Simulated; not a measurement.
**Telling isomers of C3H2N+ apart by their spectra**

These gas-phase data were calculated for one isomer of C3H2N+ at B3LYP-D3(BJ)/def2-SVP (harmonic, unscaled wavenumbers; equilibrium rotational constants with average atomic masses):

```
rotational constants            : 277.9, 4.305, 4.239 GHz
all wavenumbers above 1500 cm⁻¹ : 3093, 3016, 2268, 1895
```

Candidates:

(1) `C#CC#[NH+]`, a singlet
(2) `C=[C+]C#N`, a singlet
(3) `C#C[N+]#C`, a singlet

Problem. Which structure fits?

Solution. Candidate (2). No mode falls between 3250 and 3800 cm⁻¹, where the N–H stretch of (1) would stand. No mode falls between 3300 and 3560 cm⁻¹, where the ≡C–H stretch of (3) would stand.

The same quantities for all candidates:

```tsv
	rotational constants (GHz)	wavenumbers above 1500 cm⁻¹	E above the lowest, B3LYP-D3(BJ)/def2-SVP (kcal/mol)
(1)	4.276	3658, 3390, 2419, 2172	0.0
(2)	277.9, 4.305, 4.239	3093, 3016, 2268, 1895	38.0
(3)	4.626	3406, 3350, 2340, 2186	18.1
```

Harmonic stretches to hydrogen usually lie a few per cent above observed fundamentals. Programs: an electronic-structure code.

Cost: 6 timed runs behind this (inputs of 6 atoms) took 7.5 to 50 s of wall time each (median 29 s), on one thread of Intel Xeon Platinum 8259CL (Skylake/Cascade Lake). The hosts were shared with other jobs. The program was a development build.
